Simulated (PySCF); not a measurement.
Structure problem from calculated spectra and properties.

Formula: C4H10P2.

| Quantity | Value |
| --- | --- |
| NMR, other nuclei | isotropic shieldings of nuclei other than C and H, by class: 390 (2 P) ppm [GIAO PBE0/pcSseg-1] |
| Rotational structure | rotational constants A, B, C: 3.507, 1.976, 1.394 GHz [GFN2-xTB] |
| UV, first state | lowest singlet excitation: 6.53 eV (190 nm, f = 0.000) [TDDFT wB97X-D/def2-SVPD] |
| 13C NMR | chemical shifts (computed TMS as zero) by class: 27.1 (4 C) ppm [GIAO PBE0/pcSseg-1] |
| 1H NMR | chemical shifts (computed TMS as zero) by class: 3.40 (2 H), 1.83 (8 H) ppm [GIAO PBE0/pcSseg-1] |
| UV, strongest line | among the 8 lowest singlet transitions: S7 at 7.50 eV (165 nm, f = 0.150) [TDDFT wB97X-D/def2-SVPD] |
| Triplet | lowest triplet excitation (Tamm–Dancoff): 5.62 eV [TDA wB97X-D/def2-SVPD] |

Electronic properties: PySCF, gas phase, density fitting. Levels stand in brackets. Isolated species at its GFN2-xTB geometry (one conformer only). NMR classes are plain means over equivalent atoms (diastereotopic ones count apart unless rotation or inversion swaps them), as if these changed places fast.

Problem. Propose a structure and show how it fits.

Solution. Numbering: `[CH2:1]1[CH2:2][PH:3][CH2:4][CH2:5][PH:6]1`. 4 carbons fall into 1 class: ring sp3 carbon bound to phosphorus [C1/C2/C4/C5] (27.1 ppm, 4 C). Hydrogen classes from least to most shielded: 2 H on 2 like atoms (phosphine phosphorus), P3/P6 (3.40 ppm), 8 H on 4 like atoms (sp3 carbon bound to phosphorus), C1/C2/C4/C5 (1.83 ppm, a mean of values up to 0.5 ppm apart in this geometry). The other shieldings belong to: 390 ppm, phosphine phosphorus [P3/P6]. The optimised geometry has point group C2h and is an asymmetric top. Structure: `C1CPCCP1`. Computed isomers that give other values at the same levels: `C/C=P\P(C)C` (13C chemical shifts (computed TMS as zero) by class: 210.5 (1 C), 28.8 (1 C), 14.8 (2 C) ppm); `C=CCP(C)P` (13C chemical shifts (computed TMS as zero) by class: 142.9 (1 C), 123.3 (1 C), 44.0 (1 C), 16.3 (1 C) ppm); `CC(C)/C=P\P` (13C chemical shifts (computed TMS as zero) by class: 225.8 (1 C), 41.5 (1 C), 25.7 (2 C) ppm). The assignments are read from this structure; whether some other isomer fits the data as well wasn't checked.

Wall times with 16 atoms in the input: TDDFT wB97X-D/def2-SVPD, 28 s; PBE0/pcSseg-1 NMR shielding (4 runs), 21 to 84 s each. They ran on one thread of Intel Xeon 6975P-C or Intel Xeon Platinum 8488C (where recorded). The times give a sense of scale, and aren't a controlled comparison. Some hosts were shared, so the times are rough.
